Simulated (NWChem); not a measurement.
**C2H2F (SMILES C=[C]F): UBB1K/pc-1**

What is the energy difference between two shapes of C2H2F at UBB1K/pc-1? 

Program for the calculation: NWChem 7.3.0.

2 further runs of the same task are left out: 1 that didn't finish, 1 set aside as unsound or not needed.

## (1) Starting point

C2H2F: 5 atoms, total charge 0, spin state doublet. As SMILES, `C=[C]F`. The coordinates come from a PBE0-D4/def2-TZVP relaxation.

Bond lengths: C1–C2 1.309 Å, C2–F3 1.302 Å, C1–H4 1.087 Å, C1–H5 1.080 Å. Angles: C1–C2–F3 130.3°, C2–C1–H4 120.7°, C2–C1–H5 119.9°, H4–C1–H5 119.4°.

## (2) The energy at UBB1K/pc-1

input.sdf

```

     RDKit          3D

  5  4  0  0  0  0  0  0  0  0999 V2000
    0.4882   -0.2004    0.0084 C   0  0  0  0  0  3  0  0  0  0  0  0
   -0.5927    0.3937    0.4471 C   0  0  0  0  0  2  0  0  0  0  0  0
   -1.7256    0.6295   -0.1489 F   0  0  0  0  0  0  0  0  0  0  0  0
    0.5347   -0.5904   -1.0054 H   0  0  0  0  0  0  0  0  0  0  0  0
    1.3452   -0.3062    0.6575 H   0  0  0  0  0  0  0  0  0  0  0  0
  2  1  1  0
  3  2  1  0
  4  1  1  0
  5  1  1  0
M  RAD  2   1   2   2   3
M  END
$$$$
```

run.py

```python
from ase.io import read
from ase.calculators.nwchem import NWChem

mol = read('input.sdf')

calc = NWChem(
    label='input',
    theory='dft',
    memory='2200 mb',
    basis='pc-1',
    basispar='spherical',
    dft={'xc': 'bb1k', 'mult': '2', 'grid': 'medium', 'convergence': 'energy 1e-07', 'iterations': '150', 'mulliken': None},
    task='energy',
)
mol.calc = calc

e = mol.get_potential_energy()
print(f"E = {e:.6f} eV")
```

On the command line:

```sh
export ASE_NWCHEM_COMMAND="nwchem PREFIX.nwi > PREFIX.nwo"
python run.py
```

Standard output:

```text
E = -4817.178061 eV
```

The calculator wrote input.nwi:

```
title "input"

permanent_dir input

scratch_dir input

start input

geometry units angstrom nocenter noautosym noautoz
  C  4.8820000000000002e-01 -2.0039999999999999e-01 8.3999999999999995e-03
  C  -5.9270000000000000e-01 3.9369999999999999e-01 4.4710000000000000e-01
  F  -1.7256000000000000e+00 6.2949999999999995e-01 -1.4890000000000000e-01
  H  5.3469999999999995e-01 -5.9040000000000004e-01 -1.0054000000000001e+00
  H  1.3452000000000000e+00 -3.0620000000000003e-01 6.5749999999999997e-01
end

memory 2200 mb

basis spherical noprint
   * library pc-1
end

dft
  xc bb1k
  mult 2
  grid medium
  convergence energy 1e-07
  iterations 150
  mulliken
end

task dft energy
```

input.nwo (excerpt; [...] marks lines left out):

```text
[...]
 input line that generated warning:
[... 4 lines left out ...]
 input line that generated warning:
[... 4 lines left out ...]
 input line that generated warning:
[... 4 lines left out ...]
 input line that generated warning:
[... 27 lines left out ...]
[...]
         Total DFT energy =     -177.028029965080
[...]
      <S2> =      0.7638 (Exact =     0.7500)
[...]
```

Run time: 5.1 s. Hardware: 1 thread of Intel Xeon 6975P-C (Granite Rapids), shared host; peak memory 0.1 GiB.

## (3) The distorted shape

c2h2f.nw

```
start c2h2f
title "C2H2F"
memory 2200 mb

geometry noautosym nocenter noautoz
  C      0.461812    -0.261409    -0.154672
  C     -0.661444     0.588339     0.532686
  F     -1.780082     0.676856    -0.031605
  H      0.421723    -0.546652    -0.935276
  H      1.382323    -0.129805     0.781208
end

basis spherical
  * library pc-1
end

dft
  xc bb1k
  mult 2
  grid medium
  convergence energy 1e-07
  iterations 150
  mulliken
end

task dft
```

On the command line:

```sh
nwchem c2h2f.nw > c2h2f.out
```

Standard output:

```text
[...]
 **** WARNING Zero Coefficient **** on atom "               C"
 angular momentum value: 0  standard basis set name: "pc-1"
 input line that generated warning:
    87:       0.125260E+04           0.557360E-02           0.000000E+00
[...]
 **** WARNING Zero Coefficient **** on atom "               F"
 angular momentum value: 0  standard basis set name: "pc-1"
 input line that generated warning:
   144:       0.295460E+04           0.533370E-02           0.000000E+00
 **** WARNING Zero Coefficient **** on atom "               F"
 angular momentum value: 0  standard basis set name: "pc-1"
 input line that generated warning:
   149:       0.139860E+01           0.000000E+00           0.531350E+00
[...]
          Wavefunction type:  spin polarized.
          No. of atoms     :     5
          No. of electrons :    23
[...]
          Charge           :     0
          Spin multiplicity:     2
[...]
          AO basis - number of functions:    52
[...]
              XC Information
              --------------
                         BB1K Method XC Functional
                     Hartree-Fock (Exact) Exchange  0.420
                    Becke 1988 Exchange Functional  0.580
                         B95 Correlation Potential  1.000
[...]
 d= 0,ls=0.0,diis     1   -176.7763788987 -2.36D+02  1.30D-02  1.60D-01     0.4
[...]
 d= 0,ls=0.0,diis    15   -176.8661847823 -3.11D-08  2.77D-06  1.29D-09     4.9
[...]
         Total DFT energy =     -176.866184782264
      One electron energy =     -358.944420992493
           Coulomb energy =      144.641686704212
    Exchange-Corr. energy =      -21.827816216879
 Nuclear repulsion energy =       59.264365722896
[...]
      Total Density - Mulliken Population Analysis
     ---------------------------------------------
    Atom       Charge   Shell Charges
 -----------   ------   -------------------------------------------------------
    1 C    6     6.19   2.00  0.65  0.54  2.02  0.97  0.02
    2 C    6     5.82   2.00  0.72  0.65  1.74  0.62  0.08
    3 F    9     9.17   2.00  0.84  1.06  3.45  1.80  0.02
    4 H    1     1.01   0.87  0.10  0.03
    5 H    1     0.81   0.65  0.15  0.01
[...]
      <S2> =      0.8386 (Exact =     0.7500)
[...]
```

Wall time 5.7 s (1 thread of Intel Xeon 6975P-C (Granite Rapids), shared host); peak memory 0.1 GiB.

## (4) Results

At UBB1K/pc-1:

```
                                           quantity          value
                          first shape: total energy  -177.02803 Eh
                         first shape: dipole moment         1.06 D
    first shape: HOMO energy (highest over α and β)       -8.60 eV
     first shape: LUMO energy (lowest over α and β)       -1.82 eV
                                  first shape: ⟨S²⟩          0.764
                      distorted shape: total energy  -176.86618 Eh
                     distorted shape: dipole moment         0.23 D
distorted shape: HOMO energy (highest over α and β)       -7.68 eV
 distorted shape: LUMO energy (lowest over α and β)       -2.67 eV
                              distorted shape: ⟨S²⟩          0.839
             energy change with the atoms displaced       4.404 eV
```

With the atoms displaced the energy rises by 4.40 eV (425 kJ/mol). The first shape isn't relaxed at this level, so the change isn't measured from a minimum. Mulliken charges (first shape) run from -0.28 on C1 to +0.22 on C2; they depend strongly on the basis. Mulliken charges (distorted shape) run from -0.19 on C1 to +0.19 on H5; they depend strongly on the basis.
